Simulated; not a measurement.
C$_{3}$H$_{3}$F$_{3}$, SMILES `F[C@H]1[C@H](F)[C@H]1F`. Total charge 0; spin multiplicity 1.

Cartesian coordinates in Å:
```
F -1.599 -0.141 1.106
C -0.424 0.359 0.665
C 0.632 -0.577 0.140
F 0.391 -1.907 0.116
C -0.146 0.281 -0.793
F 0.458 1.317 -1.428
H -0.081 1.222 1.227
H 1.665 -0.327 0.358
H -0.895 -0.228 -1.392
```

**Question.** List the harmonic frequencies (cm⁻¹, unscaled) at PBE0-D4/def2-TZVP. (An estimate is asked.)

**Answer.** The calculation gave: 178, 279, 284, 309, 478, 659, 839, 970, 977, 1036, 1108, 1151, 1182, 1186, 1242, 1316, 1366, 1529, 3177, 3180, 3189.

**Question.** Is this a minimum?

**Answer.** Yes, all 21 modes are real.

**Question.** Give the ideal-gas thermochemistry at 298.15 K and 1 bar (rigid rotor, harmonic oscillator; point group Cs, symmetry number 1).

**Answer.** Zero-point energy 153.3 kJ/mol; H(298) − E = 170.0 kJ/mol; entropy 313.5 J/(mol·K), of which translation 165.8, rotation 111.8, vibration 36.0; G(298) − E = 76.5 kJ/mol.

**Question.** And at 400, 500, 600, 800 and 1000 K?

**Answer.** 
| T (K) | H − E (kJ/mol) | S (J/mol/K) | G − E (kJ/mol) |
| --- | --- | --- | --- |
| 400 | 179.7 | 341.3 | 43.1 |
| 500 | 191.0 | 366.6 | 7.7 |
| 600 | 203.9 | 390.0 | -30.1 |
| 800 | 232.9 | 431.7 | -112.4 |
| 1000 | 265.1 | 467.5 | -202.4 |

**Question.** Rotational constants (cm⁻¹)?

**Answer.** 0.1573, 0.106, 0.07069.

Wall times of runs on this molecule (9 atoms): PBE0-D4/def2-TZVP relaxation, 18 s; PBE0-D4/def2-TZVP vibrational analysis, 1.7 min. They ran on 4 threads of Arm Neoverse V1. The hosts were shared, so the times are rough. The program was a development build.
